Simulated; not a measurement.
`CC(=O)CC=O` + H₂O → acetic acid + acetaldehyde at 400 K and 1 bar (formal hydrolysis of a C–C bond).

Isolated molecules relaxed with PBE0-D4/def2-TZVP; ΔE leaves out vibrations. CCSD(T)/CBS adds triple-zeta CCSD(T) − MP2 to the extrapolated MP2 energy (def2 sets, frozen cores). This one scheme is used for every species. One conformer a species, not always the lowest.

```csv
species,CCSD(T)/CBS energy (Eh),H − E (kJ/mol),S (J/(mol·K))
`CC(=O)CC=O`,-306.14617,278.5,384.8
H₂O,-76.37941,69.8,198.6
`CC(=O)O`,-228.87529,185.0,309.7
`CC=O`,-153.66816,164.7,279.9
```

H − E and S are ideal-gas, rigid-rotor, harmonic terms from PBE0-D4/def2-TZVP, for one conformer and one mirror image of each species. 1 Eh = 2625.50 kJ/mol, R = 8.31446 J/(mol·K).

Question: By hand: ΔE, ΔH, ΔS and ΔG.

Answer: ΔE = (-228.87529) + (-153.66816) − (-306.14617) − (-76.37941) = -0.01787 Eh = -46.9 kJ/mol. Δ(H − E) = 185.0 + 164.7 − 278.5 − 69.8 = 1.4, so ΔH = -45.5 kJ/mol. ΔS = 309.7 + 279.9 − 384.8 − 198.6 = 6.2 J/(mol·K). ΔG = -45.5 − 400 × (6.2)/1000 = -48.0 kJ/mol.

Question: By hand: the equilibrium constant, and the temperature at which ΔG would vanish if ΔH and ΔS stayed fixed.

Answer: log₁₀ K = −ΔG/(RT ln 10) = 6.3. ΔH and −TΔS have one sign here, so there is no such temperature.

The number of gas molecules stays the same, so ΔS is small and ΔH decides. A doubt of 5 kJ/mol in ΔE shifts log₁₀ K by 0.7 here. Other conformers and mirror images would add mixing entropy, several J/(mol·K) or more a flexible species. Modes under 60 cm⁻¹, often nearly free rotors, make the harmonic entropy too high. These are equilibria of isolated gas molecules and say nothing of rates. Largest T1 diagnostic: 0.015 (customary marks: 0.02 for closed shells, 0.045 for open ones).

ΔS is within the doubt of such terms, so its sign, and with it that verdict, could turn.

Wall times of runs on species here (3 to 12 atoms): PBE0-D4/def2-TZVP relaxation (4 runs), 0.8 to 37 s each; PBE0-D4/def2-TZVP vibrational analysis (4 runs), 0.8 s to 1.9 min each. They ran on 2 to 4 threads of Arm Neoverse V1 or Intel Xeon 6975P-C (where recorded). Some hosts were shared, so the times are rough. The program was a development build.
